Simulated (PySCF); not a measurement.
**Computed NMR parameters against published values**

Molfile (atoms numbered from 1):
```
C4H10S
     RDKit          3D

 15 14  0  0  0  0  0  0  0  0999 V2000
   -2.0718    0.5779    0.4490 C   0  0  0  0  0  0  0  0  0  0  0  0
   -0.9233   -0.0343   -0.3437 C   0  0  0  0  0  0  0  0  0  0  0  0
    0.3709   -0.0506    0.4682 C   0  0  0  0  0  0  0  0  0  0  0  0
    1.5187   -0.6474   -0.3288 C   0  0  0  0  0  0  0  0  0  0  0  0
    3.0756   -0.6982    0.6267 S   0  0  0  0  0  0  0  0  0  0  0  0
   -2.2578    0.0052    1.3548 H   0  0  0  0  0  0  0  0  0  0  0  0
   -2.9825    0.5876   -0.1450 H   0  0  0  0  0  0  0  0  0  0  0  0
   -1.8363    1.6013    0.7335 H   0  0  0  0  0  0  0  0  0  0  0  0
   -0.7668    0.5398   -1.2604 H   0  0  0  0  0  0  0  0  0  0  0  0
   -1.1819   -1.0555   -0.6328 H   0  0  0  0  0  0  0  0  0  0  0  0
    0.6248    0.9714    0.7631 H   0  0  0  0  0  0  0  0  0  0  0  0
    0.2258   -0.6337    1.3804 H   0  0  0  0  0  0  0  0  0  0  0  0
    1.7074   -0.0862   -1.2447 H   0  0  0  0  0  0  0  0  0  0  0  0
    1.3178   -1.6869   -0.5873 H   0  0  0  0  0  0  0  0  0  0  0  0
    3.1751    0.6179    0.8026 H   0  0  0  0  0  0  0  0  0  0  0  0
  1  2  1  0
  2  3  1  0
  3  4  1  0
  4  5  1  0
  1  6  1  0
  1  7  1  0
  1  8  1  0
  2  9  1  0
  2 10  1  0
  3 11  1  0
  3 12  1  0
  4 13  1  0
  4 14  1  0
  5 15  1  0
M  END
```

What is known from experiment: δ ¹H H13/H14 2.52; H11/H12 1.59; H9/H10 1.43; H6/H7/H8 0.92 ppm (measured; solution, not stated per compound (mostly CDCl3 or CCl4); Pretsch, Buehlmann, Badertscher, Structure Determination of Organic Compounds, 4th ed. (2009)).

Computed data (PySCF 2.14): NMR shieldings at PBE0/pcSseg-1/GIAO, coordinates at the GFN2-xTB level. Non-relativistic, one conformer, rapidly exchanging positions averaged, gas phase.

Question: What does the calculation give, and how does it compare?

Answer: 
Reference values: measured (solution, not stated per compound (mostly CDCl3 or CCl4); Pretsch, Buehlmann, Badertscher, Structure Determination of Organic Compounds, 4th ed. (2009)).
```json
{"atoms": "H13/H14", "quantity": "δ ¹H", "reference": "2.52", "computed": "2.36", "computed, scaled": "2.32"}
{"atoms": "H11/H12", "quantity": "δ ¹H", "reference": "1.59", "computed": "1.44", "computed, scaled": "1.45"}
{"atoms": "H9/H10", "quantity": "δ ¹H", "reference": "1.43", "computed": "1.26", "computed, scaled": "1.28"}
{"atoms": "H6/H7/H8", "quantity": "δ ¹H", "reference": "0.92", "computed": "1.05", "computed, scaled": "1.08"}
```

Computed shifts are σ(ref) − σ with the named reference compound (TMS for H and C) calculated as an isolated molecule at the same level. The measured values may be among those fitted. Expected solution values come from regression of measured δ (H and C: mostly CDCl3, vs TMS) on computed σ: ¹H (scatter 0.17 ppm rms, 0.18 ppm with the 4 outliers that the fit left out). Occasional misses reach two or three times the rms, and more in compound classes unlike the fitted ones. H not on carbon is unscaled (vs computed TMS).

Question: How far are the unscaled ¹H shifts from the references?

Answer: Mean signed difference -0.09 ppm, mean absolute 0.15 ppm over 4 comparisons; the largest is -0.17 ppm at H9/H10 (hydrogen on an sp3 CH2).

Timing: the PBE0/pcSseg-1 NMR shielding run behind this (15 atoms in its input) needed 13 s of wall time on one thread (processor not recorded).
